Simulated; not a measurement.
A nudged elastic band was laid between two geometries of AlClH2 + H3P (8 atoms, charge 0, multiplicity 1).

Theory: RKS revPBE-D4/def2-SVP.

- movable images: 7
- climbing image: yes
- spring: 5.0 eV/Å²
- optimiser: quadratic models (default)
- start path: through a guess of the saddle point
- force threshold: 0.05 eV/Å
- iteration limit: 60
- end points: relaxed

First end point:

```xyz
8
Properties=species:S:1:pos:R:3
Al 0.030 -0.021 0.211
Cl -0.129 0.825 2.175
H 1.484 -0.075 -0.435
H -1.333 -0.249 -0.581
P 0.209 -3.160 1.078
H -0.701 -2.770 0.031
H 1.372 -2.683 0.375
H 0.036 -1.929 1.818
```

Last end point:

```xyz
8
Properties=species:S:1:pos:R:3
Al 0.072 0.109 0.063
Cl -0.785 0.572 2.007
H 1.615 0.486 -0.135
H -0.962 0.001 -1.153
P 0.252 -2.336 0.764
H -0.986 -2.924 1.161
H 0.777 -3.425 -0.005
H 0.987 -2.544 1.970
```

Q: What changes between the two ends?

A: Bonds formed: Al1–P5. AlClH2 + H3P becomes AlClH5P.

Q: Give the energies along the band, and the barrier.

A: It converged. The highest image is number 2 of 0 to 8, 0.82 eV above the first end and 1.33 eV above the last; the last end lies 0.51 eV below the first. A vibrational analysis at the climbing image gives one clearly imaginary mode, 895i cm⁻¹: a first-order saddle point.

```csv
image,path coordinate (Å),energy (eV),Al1–P5 (Å)
0,0.00,0.00,3.26
1,1.17,0.00,3.25
2,2.35,0.82,2.71
3,2.55,0.59,2.54
4,2.75,0.11,2.42
5,2.95,-0.25,2.39
6,3.16,-0.42,2.43
7,3.36,-0.49,2.50
8,3.56,-0.51,2.55
```

Q: What is the geometry of the highest image?

A: 
```xyz
8
Properties=species:S:1:pos:R:3
Al 0.069 -0.115 0.163
Cl -0.968 0.527 1.954
H 1.627 0.251 0.082
H -0.837 -0.312 -1.144
P 0.274 -2.699 0.939
H -1.128 -2.626 0.942
H 0.941 -2.951 -0.272
H 0.990 -2.136 2.008
```

Q: What are the harmonic wavenumbers there?

A: 895i, 72, 82, 225, 296, 395, 472, 479, 507, 644, 755, 961, 976, 1857, 1865, 2494, 2581, 2586 cm⁻¹.

The run took 6.5 min on 2 threads of Intel(R) Xeon(R) Platinum 8259CL CPU @ 2.50GHz (Skylake/Cascade Lake), on a shared host, peak memory 0.17 GiB.
